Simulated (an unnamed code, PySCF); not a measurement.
Noncovalent pair: H2O (SMILES O) (first 3 atoms) with CH4O (SMILES CO); geometry from B3LYP-D3(BJ)/def2-TZVP, rigid monomers moved along the line of their centres of mass till H3···O5 is 2.64 Å.
(charge 0, multiplicity 1):
| atom | x (Å) | y (Å) | z (Å) |
|---|---|---|---|
| O | -0.1137 | 0.0485 | -0.3098 |
| H | 0.6602 | -0.1621 | -0.8404 |
| H | 0.0978 | -0.2565 | 0.5888 |
| C | 0.3029 | 0.7757 | 3.8021 |
| O | 0.4359 | -0.5136 | 3.1992 |
| H | -0.6847 | 1.2069 | 3.6189 |
| H | 1.0515 | 1.4143 | 3.3382 |
| H | 0.4908 | 0.7320 | 4.8783 |
| H | -0.2302 | -1.1031 | 3.5679 |

Monomers are frozen at their geometry in the pair; levels with a basis set take the counterpoise correction. Rows marked so take none.

Cores are frozen in the correlated methods. CBS(a, b) extrapolates the correlation energy as X⁻³ and adds the Hartree–Fock energy of set b. Rows in STO-3G carry no dispersion term and start afresh at each structure.

The values were computed with the unnamed code (Gaussian orbitals); PySCF for STO-3G rows. Values without a source in brackets are computed.

Estimate the interaction energy that HF/STO-3G (no counterpoise) returns for this input.

-1.8 kcal/mol

Estimate the interaction energy that HF/aug-cc-pVDZ returns for this input.

-2.8 kcal/mol

Estimate the interaction energy that MP2/CBS(aug-cc-pVDZ, aug-cc-pVTZ) + ΔCCSD(T)/aug-cc-pVDZ returns for this input.

-3.3 kcal/mol

The unnamed code is an electronic-structure program.
